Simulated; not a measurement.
Vertical ionisation energy to the doublet of saturated hydrocarbons, in eV, species as SMILES. Terms: non-relativistic; UHF or UKS for open shells; no dispersion term unless named; each state is the SCF solution reached for its charge and spin; spin-orbit terms left out. Ab initio and DFT rows: single points at B3LYP-D3(BJ) geometries.

wB97M-V/def2-TZVPD is a level with limits of its own, not a measurement.

The rows were drawn at random among computed neutral closed-shell members with both values; the withheld row is one of them. Species whose geometry shows other bonds than their SMILES are left out. No case is left out for the size of its miss. Left out are saddle points of the reference geometry, anions that the best level run finds unbound, excited spin states, species near biochemistry, 298 K rows of species without real B3LYP wavenumbers, cases with under five habitual levels, runs that failed or that the program found above a lower state of the same kind, table entries that another table contradicts, and a share of species set aside by lot. Sets whose x spans too little, or whose line has r² under 0.6, are not shown.

```csv
case,B3LYP/STO-3G (x),wB97M-V/def2-TZVPD (y)
C1CC1,10.28,10.86
C1CC12CC2,8.99,9.98
CCC [propane],10.98,11.73
C1[C@H]2C[C@@H]12,8.42,9.30
CCCC,10.45,11.37
```

Problem. Fit y = a + b·x by least squares, and use it to estimate the value at wB97M-V/def2-TZVPD for C1CCC1, where B3LYP/STO-3G gives 10.14 eV.

Solution. Means: x 9.8240, y 10.6480. Sums about the means: Sxx 4.6029, Sxy 4.2491. Slope b = Sxy/Sxx = 0.9231, intercept a = mean y - b·mean x = 1.579; the rows scatter about the line by 0.125 (root mean square), r² = 0.98. A constant shift, the mean of y - x, would give 10.96 eV. Prediction for C1CCC1: 10.94 eV. The value at wB97M-V/def2-TZVPD is 10.86 eV, so the fit misses by +0.08 eV, against -0.72 eV without it. The fit is meant for species like these alone.
